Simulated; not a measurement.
Stretching the Si1–H2 bond in SiH4 (SMILES [SiH4]) (multiplicity 1 held, fragments rigid). Energies count from the point at 1.480 Å.
Geometry at that point (charge 0, multiplicity 1):
```xyz
5

Si     0.000     0.000     0.000
H     -0.184    -1.146    -0.918
H     -0.739     1.172    -0.521
H      1.440     0.328     0.098
H     -0.518    -0.354     1.341
```

R- and RO- levels are restricted; in cc, def2 and unpolarised 6-31G sets they are followed outwards from rest. Unrestricted levels (U-) break spin symmetry where that is lower. Levels need not reach the same state.

Programs: an electronic-structure code.

### Question
One of these levels gives 6.920 eV for the energy at R = 4.737 Å. Which one is it?
A. R-B3LYP/cc-pV(T+d)Z
B. U-HF/cc-pV(T+d)Z
C. U-B3LYP/cc-pV(T+d)Z
D. R-wB97X-V/cc-pV(T+d)Z

### Answer
D, R-wB97X-V/cc-pV(T+d)Z. The others give 3.299 (U-HF/cc-pV(T+d)Z), 5.695 (R-B3LYP/cc-pV(T+d)Z), 4.128 (U-B3LYP/cc-pV(T+d)Z)

Doubts at one or more of the structures used: a spin-contaminated determinant (U-HF/cc-pV(T+d)Z, U-B3LYP/cc-pV(T+d)Z); a restricted determinant that unrestricted orbitals would lower (R-B3LYP/cc-pV(T+d)Z, R-wB97X-V/cc-pV(T+d)Z).
